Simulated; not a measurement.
## One elementary step

Start structure (CH$_{6}$AlCl, closed shell), relaxed at PBE0-D4/def2-TZVP:

```
atom    x (Å)    y (Å)    z (Å)
 Al1  -0.8867   0.6446  -0.0229
  C2   1.0628   0.4286  -0.1525
  H3  -1.7580   0.7227  -1.3531
  H4  -1.5336   1.1309   1.3481
  H5  -0.0147  -2.1927   0.3267
 Cl6  -1.2744  -1.9562   0.4032
  H7   1.3619  -0.2221  -0.9807
  H8   1.5081   0.0443   0.7709
  H9   1.5348   1.3998  -0.3397
```

The step: CH₅Al ([CH3][AlH2]) + HCl → AlH₂Cl ([AlH2][Cl]) + CH₄; bonds formed: C2–H5; dative contacts that become bonds: Al1–Cl6; bonds broken: Al1–C2, H5–Cl6. Program: an electronic-structure code. Basis: def2-TZVPP and def2-QZVPP. Cores are frozen in the correlated methods. Extrapolation: Hartree–Fock as exp(−7.88 √X), correlation as X^−2.97. Energies below are by CCSD(T) at an estimated basis limit (MP2 extrapolated from triple and quadruple zeta, plus CCSD(T) − MP2 in triple zeta).

(1) What are the electronic barrier and the energy of the step, from the start structure to the end structure? (Judge from chemistry; the value comes from the calculation.)

T1 diagnostic: at most 0.010.

## Answers

(1) The calculation gives: Barrier 0.314 eV; step energy -1.683 eV (downhill); reverse barrier, their difference, 1.997 eV. Barrier and step energy count from the start structure, the reverse barrier from the end structure.

The saddle point: One imaginary mode of 484i cm⁻¹.
```tsv
pair	start (Å)	saddle (Å)	end (Å)
Al1–Cl6	2.66	2.49	2.11
C2–H5	2.87	1.71	1.09
Al1–C2	1.97	2.03	2.82
H5–Cl6	1.28	1.40	2.89
```

Zero-point energy (harmonic, PBE0-D4): ZPE is 1.554 eV at the start and 1.529 eV at the saddle, so the barrier goes from 0.314 to 0.290 eV.

Hydrogen chloride, the by-product of chloride precursors, can attack films and sites by steps of this kind.

Labels in which every atom is bracketed show which atoms are joined, not bond orders.

For scale, one of the runs: CCSD(T)/def2-TZVPP, 199 basis functions, launched by `dft run in.yaml --threads 2 --pin off --events-out ev --progress --plain --max-ram 4352MiB`. Time: 44 s of wall clock on 2 CPU threads of an Arm Neoverse V1; the host was shared. Peak host memory: 2.2 GiB.
